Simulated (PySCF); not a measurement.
**Telling isomers of C₅H₁₀O apart by NMR**

[PySCF: couplings computed with B3LYP/pcJ-1 (spin–dipole term left out of most H,H and C,H couplings); σ from GIAO-PBE0/pcSseg-1; geometry: GFN2-xTB; one conformer; non-relativistic; rapidly exchanging positions averaged; in vacuum]

References, each an isolated molecule treated in the same way: TMS for $^{1}$H, $^{13}$C. Multiplet labels drop J under 1 Hz and among equivalent protons, and merge close values. Unscaled 3J(H,H) run several per cent high. Where no couplings were computed, multiplicities follow the n + 1 count of equivalent neighbours, and m marks all less simple cases (inequivalent or close neighbours, rings, F or P nearby). Shifts are as computed. Against solution values, carbons near 30 ppm lie about +3 ppm off and those near 130 ppm about +5 ppm. Of 1211 compounds with measured shifts, 218 miss one by over three times the rms of a fit or turn the order of signals round; such compounds aren't used in these exercises.

(1) Tabulate the signals of `CCOC1CC1`, `C=COC(C)C` and their relative energies.

(2) What is the quickest way to tell CCOC1CC1 from C=COC(C)C?

Results:

(1) 
```tsv
SMILES	carbon types	δC	δH	E rel. (kcal/mol)
CCOC1CC1	1×CH 3×CH2 1×CH3	71.2, 55.1, 17.4, 7.5	3.88 (q, 2H), 2.73 (tt, 1H), 1.24 (t, 3H), 0.54 (m, 2H), 0.38 (m, 2H)	10.5
C=COC(C)C	2×CH 1×CH2 2×CH3	158.5, 86.5, 70.1, 22.9	6.63 (m, 1H), 4.17 (sept, 1H), 4.14 (m, 1H), 4.00 (m, 1H), 1.28 (d, 6H)	0.0
```

Energies are electronic energies at PBE0/pcSseg-1 on these geometries, without zero-point or thermal terms, each for the one conformer computed, which needn't be the lowest.

(2) Both give the same number of carbon signals, but DEPT or the intensities differ. The first has a three-membered-ring carbon (CH2) at 7.5 ppm, the second an alkene carbon bearing oxygen (CH) at 158.5 ppm. Their most deshielded carbons lie at 71.2 and 158.5 ppm. In the proton spectra the most deshielded non-exchanging signals are 3.88 (q, J = 7.3 Hz, 2H) and 6.63 (m, 1H).

Wall time of the runs with 16 atoms in the input: PBE0/pcSseg-1 NMR shielding (2 runs), 13 to 14 s each; B3LYP/pcJ-1 indirect spin-spin coupling, 54 s. They ran on one thread (processor not recorded). The times give a sense of scale, and aren't a controlled comparison.
